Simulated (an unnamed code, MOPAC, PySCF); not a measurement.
Complex: NH3 (SMILES N) (first 4 atoms) with NH3 (SMILES N); geometry from B3LYP-D3(BJ)/def2-TZVP, rigid monomers moved along the line of their centres of mass till H2···N5 is 2.01 Å.
(charge 0, multiplicity 1):
| atom | x (Å) | y (Å) | z (Å) |
|---|---|---|---|
| N | -0.2029 | -0.0362 | 0.2507 |
| H | 0.0198 | 0.1317 | 1.2308 |
| H | 0.6132 | -0.4550 | -0.1813 |
| H | -0.3397 | 0.8660 | -0.1911 |
| N | -0.0836 | 0.0710 | 3.2421 |
| H | -0.9062 | -0.5192 | 3.1852 |
| H | 0.6160 | -0.4306 | 3.7771 |
| H | -0.3367 | 0.8981 | 3.7704 |

Counterpoise-corrected where a basis set is named; no monomer relaxation.

The state reached by PM6 isn't checked.

The values were computed with the unnamed code (Gaussian basis) for Hartree–Fock, density functionals and correlated methods; MOPAC for PM6 (differences of heats of formation); PySCF for the dispersion terms. Each number belongs to the level named beside it.

### Question
Estimate the interaction energy that HF/aug-cc-pVTZ returns for this input.

### Answer
0.1 kcal/mol

### Question
What is the computed interaction energy (r2SCAN-D4/def2-TZVPPD)?

### Answer
-2.6 kcal/mol

### Question
What is the computed interaction energy (PM6)?

### Answer
-1.1 kcal/mol

The unnamed code is a program for electronic structure.
